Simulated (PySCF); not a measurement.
**C4H4N2 (pyridazine): levels of theory compared**

Aim: a comparison of 6 runs (HF/STO-3G, HF/3-21G, B3LYP/6-31G*, PBE0/6-31G*, B3LYP/def2-SVP, PBE0/def2-SVP) of C4H4N2 (pyridazine). The job is set up through a Python script.

The calculation is run with PySCF 2.14.0.

### Step 1. The system as given

C4H4N2 has 10 atoms, charge 0, and is taken as a singlet. As SMILES, `c1ccnnc1`. The shape is that of a PBE0-D4/def2-TZVP optimisation.

Bond lengths: C1–C2 1.375 Å, C2–C3 1.389 Å, C3–N4 1.326 Å, N4–N5 1.318 Å, C1–C6 1.389 Å, N5–C6 1.326 Å, C1–H7 1.083 Å, C2–H8 1.083 Å, C3–H9 1.085 Å, C6–H10 1.085 Å. Some angles: C1–C2–C3 116.8°, C2–C1–C6 116.8°, C2–C3–N4 123.6°, C3–N4–N5 119.6°, N4–N5–C6 119.6°, C1–C6–N5 123.6°, C1–C2–H8 122.3°, C3–C2–H8 120.9°, C2–C1–H7 122.3°, C6–C1–H7 120.9°. A long bond or contact: C3–C6 2.627 Å.

### Step 2. Energy and gradient at HF/STO-3G (run 1)

geometry.xyz

```xyz
10
C4H4N2
C      0.803840    -0.300940    -0.624370
C      0.096680    -1.007380     0.320000
C     -0.915560    -0.325760     0.983100
N     -1.221050     0.943460     0.750710
N     -0.543580     1.620300    -0.154280
C      0.435220     1.023630    -0.820750
H      1.611460    -0.744790    -1.194130
H      0.309250    -2.045690     0.544970
H     -1.519820    -0.811820     1.742120
H      0.943560     1.649000    -1.547370
```

input.py

```python
import pyscf.grad
from pyscf import gto, scf

mol = gto.M(
    atom='geometry.xyz',
    max_memory=1860,
    spin=0,
    verbose=4,
    basis='sto-3g',
)

mf = scf.RHF(mol)
mf.conv_tol = 1e-10
mf.kernel()
if not mf.converged:
    mf = mf.newton().run(mf.mo_coeff, mf.mo_occ)

energy = mf.e_tot
print(f'total energy: {energy:.8f} hartree')
grad = mf.Gradients().kernel()
mf.analyze()
```

Run with:

```
$ OMP_NUM_THREADS=1 python input.py
```

What it wrote:

```text
PySCF version 2.14.0

[... 67 lines left out ...]
total energy: -259.35868286 hartree
[... 21 lines left out ...]
MO #2   energy= -15.391430232257   occ= 2
[... 7 lines left out ...]
MO #10  energy= -0.847270564838706 occ= 2
[... 7 lines left out ...]
MO #18  energy= -0.405213293535396 occ= 2
[... 7 lines left out ...]
MO #26  energy= 0.608122667854739  occ= 0
[... 7 lines left out ...]
MO #34  energy= 1.07018891271753   occ= 0
[... 47 lines left out ...]
Dipole moment(X, Y, Z, Debye):  2.09655, -3.04600, -0.70861
```

Wall time 1.7 s (1 thread of Arm Neoverse V2, shared host); peak memory 0.12 GiB.

### Step 3. Energy and forces at HF/3-21G (run 2)

job.py

```python
import pyscf.grad
from pyscf import gto, scf

system = gto.M(
    atom=[
    ('C', (0.803840, -0.300940, -0.624370)),
    ('C', (0.096680, -1.007380, 0.320000)),
    ('C', (-0.915560, -0.325760, 0.983100)),
    ('N', (-1.221050, 0.943460, 0.750710)),
    ('N', (-0.543580, 1.620300, -0.154280)),
    ('C', (0.435220, 1.023630, -0.820750)),
    ('H', (1.611460, -0.744790, -1.194130)),
    ('H', (0.309250, -2.045690, 0.544970)),
    ('H', (-1.519820, -0.811820, 1.742120)),
    ('H', (0.943560, 1.649000, -1.547370)),
],
    verbose=3,
    basis='3-21g',
    charge=0,
    max_memory=1860,
    spin=0,
)

mf = scf.RHF(system)
mf.conv_tol = 1e-10
mf.kernel()
if not mf.converged:
    mf = mf.newton().run(mf.mo_coeff, mf.mo_occ)

etot = mf.e_tot
print('E = %.10f Eh' % etot)
grad = mf.Gradients().kernel()
dip = mf.dip_moment()
pop, q = mf.mulliken_pop()
```

Run with:

```
$ OMP_NUM_THREADS=1 python job.py
```

What it wrote:

```text
converged SCF energy = -261.158091290855
[... 9 lines left out ...]
Dipole moment(X, Y, Z, Debye):  2.57868, -3.74645, -0.87158
[... 73 lines left out ...]
charge of    9H =      0.27444
```

It took 1.8 s on 1 thread of Arm Neoverse V2, shared host; peak memory 0.13 GiB.

Runs 3 to 5 aren't shown in full; the table further down has their settings and results.

### Step 4. Energy and forces at PBE0/def2-SVP (run 6)

start.xyz

```xyz
10

C      0.803840    -0.300940    -0.624370
C      0.096680    -1.007380     0.320000
C     -0.915560    -0.325760     0.983100
N     -1.221050     0.943460     0.750710
N     -0.543580     1.620300    -0.154280
C      0.435220     1.023630    -0.820750
H      1.611460    -0.744790    -1.194130
H      0.309250    -2.045690     0.544970
H     -1.519820    -0.811820     1.742120
H      0.943560     1.649000    -1.547370
```

input.py

```python
# pyridazine
from pyscf import gto, dft

mol = gto.M(
    atom='start.xyz',
    max_memory=1860,
    verbose=3,
    spin=0,
    basis='def2-svp',
)

mf = dft.RKS(mol, xc='pbe0')
mf.conv_tol = 1e-10
mf.grids.level = 5
mf.kernel()
if not mf.converged:
    mf = mf.newton().run(mf.mo_coeff, mf.mo_occ)

energy = mf.e_tot
print(f'total energy: {energy:.8f} hartree')
grad = mf.nuc_grad_method().kernel()
dip = mf.dip_moment()
pop, q = mf.mulliken_pop()
```

Run with:

```
$ OMP_NUM_THREADS=1 python input.py
```

What it wrote:

```text
converged SCF energy = -263.784414281736
total energy: -263.78441428 hartree
[... 8 lines left out ...]
Dipole moment(X, Y, Z, Debye):  2.29341, -3.33199, -0.77516
[... 115 lines left out ...]
charge of    9H =      0.04423
```

It took 43 s on 1 thread of Arm Neoverse V2, shared host; peak memory 1.1 GiB.

### Step 5. All runs side by side

| run | level | integration grid | energy (Eh) | dipole moment (D) | HOMO energy (eV) | LUMO energy (eV) | wall time |
| --- | --- | --- | --- | --- | --- | --- | --- |
| 1 | HF/STO-3G | – | -259.358683 | 3.77 | -8.61 | 5.82 | 1.7 s |
| 2 | HF/3-21G | – | -261.158091 | 4.63 | -10.58 | 2.71 | 1.8 s |
| 3 | B3LYP/6-31G* (spherical functions) | 5 | -264.280720 | 4.06 | -6.23 | -1.30 | 35 s |
| 4 | PBE0/6-31G* (spherical functions) | 5 | -263.975600 | 4.12 | -6.57 | -1.17 | 35 s |
| 5 | B3LYP/def2-SVP | 5 | -264.090416 | 4.04 | -6.28 | -1.55 | 39 s |
| 6 | PBE0/def2-SVP | 5 | -263.784414 | 4.12 | -6.62 | -1.41 | 43 s |

### Step 6. What came out

| quantity | value |
| --- | --- |
| run 6: total energy | -263.78441 Eh |
| run 6: dipole moment | 4.12 D |
| run 6: HOMO energy | -6.62 eV |
| run 6: LUMO energy | -1.41 eV |
| run 6: HOMO–LUMO gap | 5.21 eV |
| run 6: largest force on an atom | 0.355 eV/Å |

In words: The dipole moment (its size) runs from 3.77 D (HF/STO-3G) to 4.63 D (HF/3-21G). The HOMO–LUMO gap runs from 4.74 eV (B3LYP/def2-SVP) to 14.43 eV (HF/STO-3G). The two ends differ in method and basis. Totals of different functionals can't be ranked against each other. In run 1 the basis is minimal, so the values are rough. All runs together took 2.6 min, the longest 43 s.
